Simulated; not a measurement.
Input file:

```yaml
crystal:
  periodic: [false, false, false]
  atoms:
    - {symbol: Al, position_ang: [0.000000, 0.000000, 0.056222]}
    - {symbol: O, position_ang: [0.000000, 0.000000, -1.680778]}
    - {symbol: H, position_ang: [0.000000, 0.000000, 1.624557]}
basis:
  gaussian: {orbitals: aug-cc-pVTZ}
magnetization: {spin_polarized: false}
correlation: {method: ccsdtq, electrons: all}
output: {forces: true}
```

```sh
$ dft run in.yaml --threads 1 --pin off --events-out ev --progress --plain --max-ram 2393MiB
```

(1) One thing in this input was set wrong on purpose, beside settings that are merely unusual. What is the gravest fault, and what does the program do?

## Answers

(1) Too large for memory. How the run ends: out of memory.
```
1355 factors; integrals over basis functions are off by at most 2.1e-7 eV
mean field evaluation 1: about -8627.9334 eV, gradient 5.7e1 eV
mean field evaluation 2: about -8627.9364 eV, gradient 5.7e1 eV
mean field evaluation 4: about -8635.2172 eV, gradient 6.0e0 eV
mean field evaluation 8: about -8635.3575 eV, gradient 5.9e-4 eV
mean field evaluation 16: about -8635.3525 eV, gradient 1.8e-1 eV
mean field -8635.35747865 eV, -317.3435340849 hartree, gradient 8.8e-7 eV, S^2 0.000000; 0 other end points of the search recorded, 0 dependent functions left out
reference -8635.35747865 eV, -317.3435340849 hartree; 11, 11 occupied and 108, 108 virtual orbitals, 1355 factors
Error: the run needs more than the 2.33 GiB of memory given, because the steps of its equations don't fit beside its arrays
refused for memory
```

The CCSDTQ/aug-cc-pVTZ run behind this (3 atoms in its input) lasted 7.5 s of wall time on one thread of Arm Neoverse V1. The host was shared with other jobs. The program was a development build.
